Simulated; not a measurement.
System: bcc Ta. Method: HSE06 (PAW).

An unreconstructed slab of the (110) face, at its r²SCAN geometry and not relaxed further under HSE06, has 6 atoms, two equal faces of 7.729 Å² each and an energy of -59593.8753 eV. A bulk cell of 2 atoms with the same orientation and in-plane k mesh has -19865.4711 eV. Energies are extrapolated to zero smearing.

Settings: plane-wave cutoff 500 eV, 10×10×1 k mesh (along the axes of the cell as run), Fermi–Dirac smearing 0.1 eV, scalar-relativistic PAW data made under PBE.

Worked out: γ = (E_slab − N E_bulk per atom)/2A = [-59593.8753 − 6 × (-19865.4711/2)]/(2 × 7.729) = 0.1642 eV/Å². With 16.022 J/m² per eV/Å² this is 2.63 J/m², or 1.27 eV per surface cell and face.

Note: exact exchange on metals is sensitive to the k mesh and can open a false gap; the run warned that the count of filled bands differs between k points; the run warned that its SCF threshold was loose for the stress; the run warned of electron density left in the vacuum; the run warned that its exchange threshold was loose for the stress.

The program is a code for electronic structure.
